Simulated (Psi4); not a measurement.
# wB97X/def2-SVP run of C3H5F (allyl fluoride)

What is the vertical singlet–triplet gap of C3H5F (allyl fluoride) at wB97X/def2-SVP? 

The results are computed with Psi4 1.11.

2 further runs of the same task are left out: 2 set aside as unsound or not needed.

**1. Starting point**

C3H5F: 9 atoms, total charge 0, spin state singlet. As SMILES, `C=CCF`. The coordinates come from a PBE0-D4/def2-TZVP relaxation. This is one conformer, not always the lowest.

Bond lengths: C1–C2 1.324 Å, C2–C3 1.486 Å, C3–F4 1.387 Å, C1–H5 1.084 Å, C1–H6 1.086 Å, C2–H7 1.087 Å, C3–H8 1.096 Å, C3–H9 1.094 Å. Some angles: C1–C2–C3 123.6°, C2–C3–F4 110.3°, C1–C2–H7 120.6°, C3–C2–H7 115.9°, C2–C1–H5 121.7°, C2–C1–H6 121.3°, C2–C3–H8 111.1°, C2–C3–H9 111.2°, F4–C3–H8 106.9°, F4–C3–H9 108.2°.

**2. The energy at wB97X/def2-SVP**

run.py

```python
import psi4

psi4.set_memory(1600000000)
psi4.set_num_threads(1)
psi4.set_output_file('psi4.out', False)

m = psi4.geometry("""
0 1
C     -0.578000     1.122500    -0.608000
C      0.352500     0.215400    -0.353400
C      0.200500    -0.852800     0.668500
F      0.430500    -2.098200     0.102300
H     -0.422500     1.909200    -1.336700
H     -1.531700     1.114000    -0.089100
H      1.299800     0.230700    -0.886500
H      0.929800    -0.730800     1.477200
H     -0.806800    -0.852300     1.094700
symmetry c1
""")

psi4.set_options({
    'puream': True,
    'e_convergence': 1e-09,
    'd_convergence': 1e-08,
    'scf_type': 'pk',
    'dft_radial_points': 99,
    'dft_spherical_points': 590,
})

result, w = psi4.energy("wb97x/def2-SVP", return_wfn=True)
print('E =', round(result, 9))
for k, v in sorted(psi4.core.scalar_variables().items()):
    print(f'{k:45s} {v:18.10f}')
```

Launch:

```sh
$ python run.py
```

psi4.out:

```text
[...]
  Running in c1 symmetry.
[...]
  Nuclear repulsion =  114.580608246719862
[...]
  Multiplicity = 1
[...]
  Nalpha       = 16
  Nbeta        = 16
[...]
    Number of basis functions: 81
[...]
   @RKS iter   1:  -216.81373523604893   -5.82062e-01   5.29766e-03 DIIS/ADIIS
[...]
   @RKS iter  12:  -216.91405039638346   -1.64846e-12   3.13103e-09 DIIS
[...]
    Orbital Energies [Eh]
    ---------------------
    Doubly Occupied:
       1A    -24.715746     2A    -10.344982     3A    -10.281991
       4A    -10.280869     5A     -1.283965     6A     -0.924117
       7A     -0.806144     8A     -0.691426     9A     -0.617683
      10A     -0.597767    11A     -0.582737    12A     -0.540513
      13A     -0.494310    14A     -0.445922    15A     -0.437991
      16A     -0.381596
[...]
  @RKS Final Energy:  -216.91405039638346
   => Energetics <=
    Nuclear Repulsion Energy =            114.5806082467198621
    One-Electron Energy =                -522.8767402705797167
    Two-Electron Energy =                 211.3378891276955471
    DFT Exchange-Correlation Energy =     -19.9558075002191551
    Empirical Dispersion Energy =           0.0000000000000000
    VV10 Nonlocal Energy =                  0.0000000000000000
    Total Energy =                       -216.9140503963834590
[...]
 Multipole Moments:
 ------------------------------------------------------------------------------------
     Multipole            Electronic (a.u.)      Nuclear  (a.u.)        Total (a.u.)
 ------------------------------------------------------------------------------------
 L = 1.  Multiply by 2.5417464519 to convert [e a0] to [Debye]
 Dipole X            :          1.2611882           -1.3622171           -0.1010289
 Dipole Y            :         -4.8905555            5.5635044            0.6729489
 Dipole Z            :          0.0224019            0.2285317            0.2509337
 Magnitude           :                                                    0.7252825
[...]
```

On the terminal:

```text
E = -216.914050396
CURRENT ENERGY                                   -216.9140503964
CURRENT REFERENCE ENERGY                         -216.9140503964
DD SOLVATION ENERGY                                 0.0000000000
DFT FUNCTIONAL TOTAL ENERGY                      -216.9140503964
DFT TOTAL ENERGY                                 -216.9140503964
DFT VV10 ENERGY                                     0.0000000000
DFT XC ENERGY                                     -19.9558075002
GRID ELECTRONS ALPHA                               16.0000002860
GRID ELECTRONS BETA                                16.0000002860
GRID ELECTRONS TOTAL                               32.0000005720
NUCLEAR REPULSION ENERGY                          114.5806082467
ONE-ELECTRON ENERGY                              -522.8767402706
PCM POLARIZATION ENERGY                             0.0000000000
PE ENERGY                                           0.0000000000
SCF ITERATION ENERGY                             -216.9140503964
SCF ITERATIONS                                     12.0000000000
SCF TOTAL ENERGY                                 -216.9140503964
TWO-ELECTRON ENERGY                               211.3378891277
XC GRID RADIAL POINTS                              99.0000000000
XC GRID SPHERICAL POINTS                          590.0000000000
XC GRID TOTAL POINTS                           497498.0000000000
```

Run time: 19 s. Hardware: 1 thread of Intel Xeon Platinum 8488C (Sapphire Rapids), shared host; peak memory 0.86 GiB.

**3. The triplet at the same level**

calc.dat

```
memory 1600 mb

molecule geom {
  0 3
  C     -0.578000     1.122500    -0.608000
  C      0.352500     0.215400    -0.353400
  C      0.200500    -0.852800     0.668500
  F      0.430500    -2.098200     0.102300
  H     -0.422500     1.909200    -1.336700
  H     -1.531700     1.114000    -0.089100
  H      1.299800     0.230700    -0.886500
  H      0.929800    -0.730800     1.477200
  H     -0.806800    -0.852300     1.094700
  symmetry c1
}

set reference uks
set puream true
set e_convergence 1e-09
set d_convergence 1e-08
set scf_type pk
set dft_radial_points 99
set dft_spherical_points 590
set maxiter 200

E, wfn = energy("wb97x/def2-SVP", return_wfn=True)
oeprop(wfn, "DIPOLE", "LOWDIN_CHARGES", "QUADRUPOLE")
print_variables()
```

Launch:

```sh
$ psi4 calc.dat calc.out -n 1
```

calc.out:

```text
[...]
  Running in c1 symmetry.
[...]
  Nuclear repulsion =  114.580608246719862
[...]
  Multiplicity = 3
[...]
  Nalpha       = 17
  Nbeta        = 15
[...]
    Number of basis functions: 81
[...]
   @UKS iter   1:  -216.48282254627458   -2.51149e-01   7.01183e-03 DIIS/ADIIS
[...]
   @UKS iter  17:  -216.74817121462902   -1.13687e-11   9.36932e-09 DIIS
[...]
   @S^2 Observed:                2.007198434E+00
[...]
    Orbital Energies [Eh]
    ---------------------
    Alpha Occupied:
       1A    -24.711902     2A    -10.343750     3A    -10.278061
       4A    -10.277233     5A     -1.282027     6A     -0.954401
       7A     -0.817614     8A     -0.703527     9A     -0.624353
      10A     -0.602260    11A     -0.588765    12A     -0.549944
      13A     -0.498602    14A     -0.467531    15A     -0.439739
      16A     -0.434088    17A     -0.213821
    Alpha Virtual:
      18A      0.166028    19A      0.173690    20A      0.193766
      21A      0.232173    22A      0.241061    23A      0.257908
      24A      0.352764    25A      0.435729    26A      0.489016
[...]
  @UKS Final Energy:  -216.74817121462902
   => Energetics <=
    Nuclear Repulsion Energy =            114.5806082467198621
    One-Electron Energy =                -522.6659513752972543
    Two-Electron Energy =                 211.3339241423504404
    DFT Exchange-Correlation Energy =     -19.9967522284020660
    Empirical Dispersion Energy =           0.0000000000000000
    VV10 Nonlocal Energy =                  0.0000000000000000
    Total Energy =                       -216.7481712146290249
[...]
 Multipole Moments:
 ------------------------------------------------------------------------------------
     Multipole            Electronic (a.u.)      Nuclear  (a.u.)        Total (a.u.)
 ------------------------------------------------------------------------------------
 L = 1.  Multiply by 2.5417464519 to convert [e a0] to [Debye]
 Dipole X            :          1.2771712           -1.3622171           -0.0850459
 Dipole Y            :         -4.8748686            5.5635044            0.6886357
 Dipole Z            :          0.0116504            0.2285317            0.2401822
 Magnitude           :                                                    0.7342611
 L = 2.  Multiply by 1.3450342976 to convert [e a0^2] to [Debye ang]
 Quadrupole XX       :        -53.2624660           36.0191086          -17.2433574
 Quadrupole XY       :         48.5051840          -47.9835653            0.5216187
[...]
```

It took 34 s on 1 thread of Intel Xeon Platinum 8488C (Sapphire Rapids), shared host; peak memory 0.86 GiB.

**4. Results**

Level: wB97X/def2-SVP.

| quantity | value |
| --- | --- |
| singlet: total energy | -216.91405 Eh |
| singlet: dipole moment | 1.84 D |
| singlet: HOMO energy | -10.38 eV |
| singlet: LUMO energy | 2.30 eV |
| singlet: HOMO–LUMO gap | 12.68 eV |
| triplet: total energy | -216.74817 Eh |
| triplet: dipole moment | 1.87 D |
| triplet: HOMO energy (highest over α and β) | -5.82 eV |
| triplet: LUMO energy (lowest over α and β) | -2.24 eV |
| triplet: ⟨S²⟩ | 2.007 |
| vertical energy of the triplet above the singlet | 4.514 eV |

What this shows: At this shape the triplet lies 4.51 eV (436 kJ/mol) above the singlet.
